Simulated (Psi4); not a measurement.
# SiH3OF (SMILES O[SiH2]F) at M06-L/cc-pVQZ (density fitting, sweep point 5), part 2 of 2

Psi4 1.11.

**3. The doublet cation**

job.py reads:

```python
import psi4

psi4.set_memory(1600000000)
psi4.set_num_threads(1)
psi4.core.set_output_file('output.dat', False)

mol = psi4.geometry("""
1 2
O     -0.853500    -0.209200    -0.924100
Si     0.378300    -0.009300     0.123900
F      0.180800    -0.922800     1.417800
H     -1.714200     0.150200    -0.705600
H      1.595600    -0.458500    -0.575800
H      0.455100     1.385600     0.617600
symmetry c1
""")

psi4.set_options({
    'reference': 'uks',
    'puream': True,
    'scf_type': 'df',
    'dft_radial_points': 99,
    'dft_spherical_points': 590,
    'maxiter': 100,
})

e_tot, wfn = psi4.energy('m06-l/cc-pVQZ', molecule=mol, return_wfn=True)
print(f'total energy {e_tot:.8f} hartree = {e_tot * 27.211386:.5f} eV')
```

Run with:

```console
$ python job.py
```

output.dat:

```text
=> Loading Basis Set <=

    Name: CC-PVQZ
    Role: ORBITAL
    Keyword: BASIS

         ---------------------------------------------------------
                                   SCF
                              UKS Reference
                        1 Threads,   1525 MiB Core
         ---------------------------------------------------------

  ==> Geometry <==

    Molecular point group: c1
    Full point group: C1

    Geometry (in Angstrom), charge = 1, multiplicity = 2:

       Center              X                  Y                   Z               Mass
    ------------   -----------------  -----------------  -----------------  -----------------
         O           -0.864198837733     0.094651915981    -1.150672808417    15.994914619570
         SI           0.367601162267     0.294551915981    -0.102672808417    27.976926534650
         F            0.170101162267    -0.618948084019     1.191227191583    18.998403162730
         H           -1.724898837733     0.454051915981    -0.932172808417     1.007825032230
         H            1.584901162267    -0.154648084019    -0.802372808417     1.007825032230
         H            0.444401162267     1.689451915981     0.391027191583     1.007825032230

  Running in c1 symmetry.

  Rotational constants: A =      0.80657  B =      0.24856  C =      0.20704 [cm^-1]
  Rotational constants: A =  24180.35773  B =   7451.51440  C =   6206.79182 [MHz]
  Nuclear repulsion =  119.528429804854525

  Charge       = 1
  Multiplicity = 2
  Electrons    = 33
  Nalpha       = 17
  Nbeta        = 16

  ==> Algorithm <==

  SCF Algorithm Type is DF.
  DIIS enabled.
  MOM disabled.
  Fractional occupation disabled.
  Guess Type is SAD.
  Energy threshold   = 1.00e-06
  Density threshold  = 1.00e-06
  Integral threshold = 1.00e-12

  ==> Primary Basis <==

  Basis Set: CC-PVQZ
    Blend: CC-PVQZ
    Number of shells: 77
    Number of basis functions: 259
    Number of Cartesian functions: 319
    Spherical Harmonics?: true
    Max angular momentum: 4

  ==> DFT Potential <==

   => LibXC <=

    Version 7.1.2

   => Composite Functional: M06-L <=

    M06-L Meta-GGA XC Functional

    Deriv               =              1
    GGA                 =           TRUE
    Meta                =           TRUE

    Exchange Hybrid     =          FALSE
    MP2 Hybrid          =          FALSE

   => Exchange Functionals <=

    1.0000   XC_MGGA_X_M06_L

   => Correlation Functionals <=

    1.0000   XC_MGGA_C_M06_L

   => LibXC Density Thresholds  <==

    XC_MGGA_C_M06_L:  1.00E-12
    XC_MGGA_X_M06_L:  1.00E-15

   => Molecular Quadrature <=

    Radial Scheme          =       TREUTLER
    Pruning Scheme         =           NONE
    Nuclear Scheme         =       TREUTLER

    Blocking Scheme        =         OCTREE
    BS radius alpha        =              1
    Pruning alpha          =              1
    Radial Points          =             99
    Spherical Points       =            590
    Total Points           =         337509
    Total Blocks           =           2483
    Max Points             =            256
    Max Functions          =            255
    Weights Tolerance      =       1.00E-15

   => Loading Basis Set <=

    Name: (CC-PVQZ AUX)
    Role: JKFIT
    Keyword: DF_BASIS_SCF

  ==> Integral Setup <==

  DFHelper Memory: AOs need 0.266 GiB; user supplied 0.266 GiB.
  SCF_SUBTYPE=INCORE selected. In-core MEM_DF algorithm will be used.
  Using in-core AOs.

  ==> MemDFJK: Density-Fitted J/K Matrices <==

    J tasked:                   Yes
    K tasked:                    No
    wK tasked:                   No
    Memory [MiB]:               272
    Algorithm:                 Core
    Schwarz Cutoff:           1E-12
    Mask sparsity (%):       3.6016
    Fitting Condition:        1E-10

   => Auxiliary Basis Set <=

  Basis Set: (CC-PVQZ AUX)
    Blend: CC-PVQZ-JKFIT
    Number of shells: 135
    Number of basis functions: 513
    Number of Cartesian functions: 673
    Spherical Harmonics?: true
    Max angular momentum: 5

  Cached 16.7% of DFT collocation blocks in 0.722 [GiB].

  Minimum eigenvalue in the overlap matrix is 1.5032459621E-04.
  Reciprocal condition number of the overlap matrix is 2.2699514315E-05.
    Using symmetric orthogonalization.

  ==> Pre-Iterations <==

  SCF Guess: Superposition of Atomic Densities via on-the-fly atomic UHF (no occupation information).

   -------------------------
    Irrep   Nso     Nmo
   -------------------------
     A        259     259
   -------------------------
    Total     259     259
   -------------------------

  ==> Iterations <==

                           Total Energy        Delta E     RMS |[F,P]|

   @DF-UKS iter SAD:  -465.99382207006755   -4.65994e+02   0.00000e+00
   @DF-UKS iter   1:  -465.89912937668470    9.46927e-02   3.06576e-03 DIIS/ADIIS
   @DF-UKS iter   2:  -464.58626871759338    1.31286e+00   6.89076e-03 DIIS/ADIIS
   @DF-UKS iter   3:  -466.03484834758626   -1.44858e+00   1.62445e-03 DIIS/ADIIS
   @DF-UKS iter   4:  -466.00697594295258    2.78724e-02   1.93297e-03 DIIS/ADIIS
   @DF-UKS iter   5:  -466.11329592118705   -1.06320e-01   3.16708e-04 DIIS/ADIIS
   @DF-UKS iter   6:  -466.10643722723700    6.85869e-03   5.04117e-04 DIIS/ADIIS
   @DF-UKS iter   7:  -466.11634173973715   -9.90451e-03   5.93039e-05 DIIS
   @DF-UKS iter   8:  -466.11646087053299   -1.19131e-04   2.57212e-05 DIIS
   @DF-UKS iter   9:  -466.11647042458617   -9.55405e-06   1.54331e-05 DIIS
   @DF-UKS iter  10:  -466.11647885958229   -8.43500e-06   5.16401e-06 DIIS
   @DF-UKS iter  11:  -466.11647935457859   -4.94996e-07   4.80932e-06 DIIS
   @DF-UKS iter  12:  -466.11647962605315   -2.71475e-07   3.82313e-06 DIIS
   @DF-UKS iter  13:  -466.11647992872639   -3.02673e-07   2.44510e-06 DIIS
   @DF-UKS iter  14:  -466.11648014094845   -2.12222e-07   5.34580e-07 DIIS
  Energy and wave function converged.

  ==> Post-Iterations <==

   Electrons on quadrature grid:
      Nalpha   =   16.9999992692 ; deviation = -7.308e-07
      Nbeta    =   15.9999993493 ; deviation = -6.507e-07
      Ntotal   =   32.9999986186 ; deviation = -1.381e-06

   @Spin Contamination Metric:   7.031427116E-03
   @S^2 Expected:                7.500000000E-01
   @S^2 Observed:                7.570314271E-01
   @S   Expected:                5.000000000E-01
   @S   Observed:                5.000000000E-01

    Orbital Energies [Eh]
    ---------------------

    Alpha Occupied:

       1A    -66.173087     2A    -24.751402     3A    -19.295124
       4A     -5.573743     5A     -3.884396     6A     -3.883308
       7A     -3.881940     8A     -1.424186     9A     -1.300675
      10A     -0.831525    11A     -0.752411    12A     -0.691124
      13A     -0.672721    14A     -0.648757    15A     -0.627842
      16A     -0.605489    17A     -0.601751

    Alpha Virtual:

      18A     -0.227768    19A     -0.223436    20A     -0.181405
      21A     -0.150299    22A     -0.133544    23A     -0.081441
      24A     -0.066994    25A     -0.046476    26A     -0.033152
      27A     -0.019081    28A      0.025917    29A      0.038708
      30A      0.075579    31A      0.084215    32A      0.126901
      33A      0.151984    34A      0.172435    35A      0.229369
      36A      0.252243    37A      0.252507    38A      0.289830
      39A      0.337942    40A      0.357928    41A      0.372111
      42A      0.394062    43A      0.402115    44A      0.408302
      45A      0.425784    46A      0.438892    47A      0.481959
      48A      0.488118    49A      0.528999    50A      0.531469
      51A      0.547601    52A      0.559935    53A      0.568938
      54A      0.592842    55A      0.635639    56A      0.666811
      57A      0.676221    58A      0.718230    59A      0.726471
      60A      0.739217    61A      0.784243    62A      0.814186
      63A      0.896437    64A      0.935192    65A      0.967625
      66A      0.995778    67A      1.081067    68A      1.085407
      69A      1.115317    70A      1.168768    71A      1.186325
      72A      1.287430    73A      1.320711    74A      1.359146
      75A      1.379123    76A      1.414827    77A      1.428672
      78A      1.484368    79A      1.591459    80A      1.615943
      81A      1.644190    82A      1.657593    83A      1.681377
      84A      1.731216    85A      1.758541    86A      1.787377
      87A      1.807890    88A      1.833079    89A      1.877709
      90A      1.898170    91A      1.907610    92A      1.920533
      93A      1.951334    94A      1.996176    95A      2.017101
      96A      2.051842    97A      2.064152    98A      2.086361
      99A      2.113458   100A      2.126029   101A      2.138630
     102A      2.165054   103A      2.181091   104A      2.216781
     105A      2.255200   106A      2.303025   107A      2.347240
     108A      2.382706   109A      2.402532   110A      2.414839
     111A      2.463803   112A      2.493174   113A      2.544558
     114A      2.576800   115A      2.619903   116A      2.644802
     117A      2.706979   118A      2.733912   119A      2.841192
     120A      2.862536   121A      2.933205   122A      2.990578
     123A      2.996568   124A      3.057952   125A      3.100036
     126A      3.172379   127A      3.244127   128A      3.255323
     129A      3.311097   130A      3.345146   131A      3.500184
     132A      3.533102   133A      3.593551   134A      3.636911
     135A      3.708665   136A      3.834379   137A      3.847311
     138A      3.874284   139A      4.073149   140A      4.093342
     141A      4.202746   142A      4.257624   143A      4.276562
     144A      4.380484   145A      4.427302   146A      4.438023
     147A      4.535855   148A      4.609828   149A      4.669126
     150A      4.708788   151A      4.913809   152A      4.970712
     153A      5.012232   154A      5.047136   155A      5.491210
     156A      5.566434   157A      5.621260   158A      5.756353
     159A      5.762544   160A      5.766397   161A      5.819738
     162A      5.856164   163A      5.877390   164A      5.938090
     165A      6.029451   166A      6.086762   167A      6.197512
     168A      6.274513   169A      6.353321   170A      6.383391
     171A      6.450910   172A      6.459842   173A      6.484267
     174A      6.588058   175A      6.641420   176A      7.016280
     177A      7.083239   178A      7.131525   179A      7.227656
     180A      7.252689   181A      7.584856   182A      7.654004
     183A      7.720601   184A      7.778142   185A      7.800226
     186A      7.882591   187A      7.898269   188A      7.950452
     189A      8.009414   190A      8.029334   191A      8.104363
     192A      8.126781   193A      8.189368   194A      8.229166
     195A      8.284984   196A      8.342783   197A      8.460383
     198A      8.532378   199A      8.589565   200A      8.653795
     201A      8.673158   202A      8.708999   203A      8.737159
     204A      8.946998   205A      8.994298   206A      9.011111
     207A      9.030647   208A      9.122130   209A      9.178415
     210A      9.232606   211A      9.562128   212A      9.911073
     213A      9.992036   214A     10.266732   215A     10.285581
     216A     10.619408   217A     10.865317   218A     10.931312
     219A     11.042547   220A     11.180245   221A     11.210368
     222A     11.328253   223A     11.417796   224A     11.477465
     225A     11.507182   226A     11.509028   227A     11.527097
     228A     11.542269   229A     11.578156   230A     11.595538
     231A     11.596399   232A     11.649960   233A     11.699446
     234A     11.847214   235A     12.149630   236A     12.293261
     237A     12.317434   238A     12.344192   239A     12.362199
     240A     12.789556   241A     13.606330   242A     13.908587
     243A     14.008708   244A     14.091628   245A     14.696089
     246A     14.716361   247A     14.873706   248A     14.881513
     249A     15.112677   250A     15.125935   251A     15.378068
     252A     16.003915   253A     16.007577   254A     16.118820
     255A     16.352827   256A     16.372389   257A     16.436081
     258A     42.009509   259A     52.502294

    Beta Occupied:

       1A    -66.172921     2A    -24.747435     3A    -19.286866
       4A     -5.573465     5A     -3.883617     6A     -3.883169
       7A     -3.881663     8A     -1.413726     9A     -1.270594
      10A     -0.818934    11A     -0.733378    12A     -0.669177
      13A     -0.655993    14A     -0.631563    15A     -0.602724
      16A     -0.578193

    Beta Virtual:

      17A     -0.554263    18A     -0.225282    19A     -0.218432
      20A     -0.163467    21A     -0.141970    22A     -0.126815
      23A     -0.074955    24A     -0.056944    25A     -0.038195
      26A     -0.031636    27A     -0.016069    28A      0.030191
      29A      0.047610    30A      0.081446    31A      0.099067
      32A      0.130213    33A      0.159672    34A      0.183720
      35A      0.233309    36A      0.258469    37A      0.272087
      38A      0.298156    39A      0.352530    40A      0.363277
      41A      0.382580    42A      0.402820    43A      0.412266
      44A      0.419936    45A      0.433244    46A      0.447647
      47A      0.484620    48A      0.490895    49A      0.530333
      50A      0.534070    51A      0.553071    52A      0.566844
      53A      0.574337    54A      0.603958    55A      0.643103
      56A      0.674385    57A      0.687921    58A      0.728610
      59A      0.740452    60A      0.748938    61A      0.792429
      62A      0.822213    63A      0.903749    64A      0.963787
      65A      0.985523    66A      1.015658    67A      1.088864
      68A      1.098634    69A      1.130041    70A      1.183502
      71A      1.203784    72A      1.309431    73A      1.343459
      74A      1.377944    75A      1.399058    76A      1.439767
      77A      1.450333    78A      1.497199    79A      1.605814
      80A      1.637510    81A      1.659029    82A      1.673531
      83A      1.695119    84A      1.750261    85A      1.784320
      86A      1.797578    87A      1.832473    88A      1.860673
      89A      1.894876    90A      1.921565    91A      1.934839
      92A      1.948395    93A      1.964697    94A      2.012122
      95A      2.038792    96A      2.078100    97A      2.082437
      98A      2.110642    99A      2.143447   100A      2.165559
     101A      2.169534   102A      2.190411   103A      2.205708
     104A      2.243165   105A      2.279267   106A      2.330758
     107A      2.366250   108A      2.418613   109A      2.437531
     110A      2.452093   111A      2.495281   112A      2.523648
     113A      2.584947   114A      2.603823   115A      2.660706
     116A      2.690610   117A      2.743072   118A      2.761105
     119A      2.865106   120A      2.901587   121A      2.956497
     122A      3.021395   123A      3.037610   124A      3.092313
     125A      3.141968   126A      3.197034   127A      3.279743
     128A      3.286308   129A      3.354241   130A      3.365330
     131A      3.523178   132A      3.552645   133A      3.621584
     134A      3.652629   135A      3.725809   136A      3.856961
     137A      3.866490   138A      3.898612   139A      4.091458
     140A      4.106312   141A      4.217901   142A      4.276696
     143A      4.290338   144A      4.393160   145A      4.442228
     146A      4.454006   147A      4.546252   148A      4.626852
     149A      4.685750   150A      4.719607   151A      4.926361
     152A      4.987125   153A      5.029369   154A      5.058206
     155A      5.517866   156A      5.580506   157A      5.632202
     158A      5.768784   159A      5.771140   160A      5.911127
     161A      5.972086   162A      5.984201   163A      6.004885
     164A      6.044487   165A      6.124937   166A      6.225413
     167A      6.326640   168A      6.372681   169A      6.445654
     170A      6.471207   171A      6.507168   172A      6.556901
     173A      6.608822   174A      6.629341   175A      6.700675
     176A      7.007953   177A      7.083686   178A      7.152590
     179A      7.282061   180A      7.310665   181A      7.698686
     182A      7.734877   183A      7.757121   184A      7.802650
     185A      7.814415   186A      7.906881   187A      7.935256
     188A      8.023452   189A      8.077216   190A      8.128765
     191A      8.166895   192A      8.212493   193A      8.294798
     194A      8.327005   195A      8.373471   196A      8.428713
     197A      8.489224   198A      8.557493   199A      8.650986
     200A      8.793240   201A      8.822373   202A      8.834430
     203A      8.861614   204A      8.981241   205A      9.026258
     206A      9.037335   207A      9.152883   208A      9.165657
     209A      9.240878   210A      9.312395   211A      9.552612
     212A      9.913162   213A     10.020015   214A     10.270656
     215A     10.290363   216A     10.626634   217A     10.872948
     218A     10.936173   219A     11.042486   220A     11.182965
     221A     11.212284   222A     11.329034   223A     11.412396
     224A     11.481915   225A     11.520352   226A     11.522190
     227A     11.538267   228A     11.554581   229A     11.588056
     230A     11.602611   231A     11.608453   232A     11.656691
     233A     11.703315   234A     11.840817   235A     12.143703
     236A     12.298750   237A     12.322212   238A     12.359253
     239A     12.373411   240A     12.793956   241A     13.602846
     242A     13.876814   243A     14.006470   244A     14.082847
     245A     14.709558   246A     14.729746   247A     14.886515
     248A     14.893955   249A     15.126851   250A     15.132995
     251A     15.387207   252A     16.027268   253A     16.034175
     254A     16.105118   255A     16.373483   256A     16.379550
     257A     16.446326   258A     42.004238   259A     52.503031

    Final Occupation by Irrep:
              A
    DOCC [    16 ]
    SOCC [     1 ]
    NA   [    17 ]
    NB   [    16 ]

  @DF-UKS Final Energy:  -466.11648014094845

   => Energetics <=

    Nuclear Repulsion Energy =            119.5284298048545253
    One-Electron Energy =                -874.8310683749075451
    Two-Electron Energy =                 330.0443915183044510
    DFT Exchange-Correlation Energy =     -40.8582330891999064
    Empirical Dispersion Energy =           0.0000000000000000
    VV10 Nonlocal Energy =                  0.0000000000000000
    Total Energy =                       -466.1164801409484539

  UHF NO Occupations:
  HONO-2 :   15  A 1.9990827
  HONO-1 :   16  A 1.9979045
  HONO-0 :   17  A 1.0000000
  LUNO+0 :   18  A 0.0020955
  LUNO+1 :   19  A 0.0009173
  LUNO+2 :   20  A 0.0002267
  LUNO+3 :   21  A 0.0001242

Computation Completed

Properties will be evaluated at   0.000000,   0.000000,   0.000000 [a0]

Properties computed using the SCF density matrix

 Multipole Moments:

 ------------------------------------------------------------------------------------
     Multipole            Electronic (a.u.)      Nuclear  (a.u.)        Total (a.u.)
 ------------------------------------------------------------------------------------

 L = 1.  Multiply by 2.5417464519 to convert [e a0] to [Debye]
 Dipole X            :         -0.1674516            0.1287650           -0.0386866
 Dipole Y            :         -1.2129758            2.4552553            1.2422795
 Dipole Z            :          1.8035986           -2.3910241           -0.5874255
 Magnitude           :                                                    1.3747086

 ------------------------------------------------------------------------------------

	total time  =        151 seconds =       2.52 minutes
```

The script printed:

```text
total energy -466.11648014 hartree = -12683.67546 eV
```

It took 2.5 min on 1 thread of INTEL XEON PLATINUM 8581C at 2.10GHz (Emerald Rapids), shared host; peak memory 1.3 GiB.

**4. Results**

What follows sums up all 2 parts.

At M06-L/cc-pVQZ (density fitting, sweep point 5):

```
                                          quantity          value
                      singlet SiH3OF: total energy  -466.54398 Eh
                     singlet SiH3OF: dipole moment         1.54 D
                       singlet SiH3OF: HOMO energy       -8.16 eV
                       singlet SiH3OF: LUMO energy        0.12 eV
                     singlet SiH3OF: HOMO–LUMO gap        8.27 eV
                      doublet cation: total energy  -466.11648 Eh
doublet cation: HOMO energy (highest over α and β)      -15.73 eV
 doublet cation: LUMO energy (lowest over α and β)      -15.08 eV
                              doublet cation: ⟨S²⟩          0.757
vertical ionisation energy (to the doublet cation)      11.633 eV
```

What this shows: The vertical ionisation energy comes to 11.63 eV (268 kcal/mol). −ε(HOMO) before ionisation, 8.16 eV, is 3.48 eV below this ionisation energy.
